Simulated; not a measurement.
A run for the program: R-CCSD(T)/cc-pV(T+d)Z on CH4S (SMILES CS), a point of a torsion scan. Files ending in .json are basis or fitting sets from the Basis Set Exchange.

Input:
```yaml
crystal:
  periodic: [false, false, false]
  atoms:
    - {symbol: C, position_ang: [-0.51089128, 0.00860927, -0.01002678]}
    - {symbol: S, position_ang: [1.15831281, 0.74521755, -0.12781783]}
    - {symbol: H, position_ang: [-0.62102388, -0.46750799, 0.95997731]}
    - {symbol: H, position_ang: [-1.22896572, 0.81810025, -0.10141775]}
    - {symbol: H, position_ang: [-0.65276482, -0.70591854, -0.81052239]}
    - {symbol: H, position_ang: [1.68400711, -0.17034075, -0.93580168]}
basis:
  gaussian:
    orbitals: cc-pV_T+d_Z.json
magnetization: {spin_polarized: false}
correlation: {method: ccsd_t, electrons: outside_noble_gas}
scf: {lower_state_search: off}
```

Program output:

```
WARN dft: RAYON_NUM_THREADS=2 ignored (pool sized by the plan → 2); use --threads N
Functional definition: HF
these checks for a lower state are left out or cut short: stability, starts, cluster_reference, orbital_swaps, neighbouring_geometries, increment
integrals: 0.21 GiB planned
701 factors; integrals over basis functions are off by at most 9.3e-4 eV
mean field: 0.21 GiB planned
mean field evaluation 1: about -11910.9306 eV, gradient 1.8e1 eV
mean field evaluation 2: about -11910.9317 eV, gradient 1.8e1 eV
mean field evaluation 4: about -11911.9498 eV, gradient 2.3e0 eV
mean field evaluation 8: about -11911.9698 eV, gradient 9.2e-5 eV
mean field -11911.96980402 eV, -437.7568160746 hartree, gradient 3.1e-6 eV, S^2 0.000000; 0 other end points of the search recorded, 0 dependent functions left out
6 core orbitals not correlated
reference -11911.96980402 eV, -437.7568160746 hartree; 7, 7 occupied and 112, 112 virtual orbitals, 701 factors
second order -9.88973169 eV of doubles, -0.00000000 eV of singles
coupled cluster: 0.52 GiB planned
cycle   1  -10.50998848 eV  change   -6.2e-1 eV  update   6.3e-2
cycle   2  -10.78773817 eV  change   -2.8e-1 eV  update   1.9e-2
cycle   3  -10.81711422 eV  change   -2.9e-2 eV  update   6.2e-3
cycle   4  -10.81633727 eV  change    7.8e-4 eV  update   1.6e-3
cycle   5  -10.81614724 eV  change    1.9e-4 eV  update   4.2e-4
cycle   6  -10.81609122 eV  change    5.6e-5 eV  update   1.3e-4
cycle   7  -10.81609075 eV  change    4.6e-7 eV  update   4.1e-5
cycle   8  -10.81609403 eV  change   -3.3e-6 eV  update   1.4e-5
perturbative correction -0.42651044 eV, -0.0156739696 hartree
Total energy: -11923.21240849 eV, -438.1699741684 hartree
Checks for a lower state left out: stability, starts, cluster_reference, orbital_swaps, neighbouring_geometries, increment
```

The run converged.

Cost: around 8 core-seconds (rough).
